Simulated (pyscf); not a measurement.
`[PH]` [triplet] + `[OH2]` + `[H]` [doublet] -> `[PH2]` [doublet] + `[OH2]`, a hydrogen relay in which water takes up the free H atom and passes one of its own to PH (doublet surface; H–O broken, H–P, H–O formed). Optimised with ωB97X-D3(BJ)/def2-SVP in PySCF. Energies in kJ/mol from the separated reactants.

AM1 to PM7: differences of heats of formation from MOPAC, which are fitted to 298 K values and so differ in kind from electronic energies by zero-point and thermal terms. Open shells are spin-unrestricted. 

Q: Quick PM3 single points give ΔE‡ = 24.5 kJ/mol and ΔE = -316.8 kJ/mol. What does ωB97M-D3(BJ)/def2-TZVP give, and how far is the quick result from it?

A: ωB97M-D3(BJ)/def2-TZVP gives ΔE‡ = 67.3 kJ/mol and ΔE = -341.8 kJ/mol. PM3 lies 42.8 kJ/mol under it in the barrier and 25.0 kJ/mol over it in the reaction energy, so on this step it does not hold to within 12.6 kJ/mol. ωB97M-D3(BJ)/def2-TZVP has limits of its own. One saddle was located; it need not be the lowest between these sides. An unrestricted DFT solution here is markedly spin-contaminated.
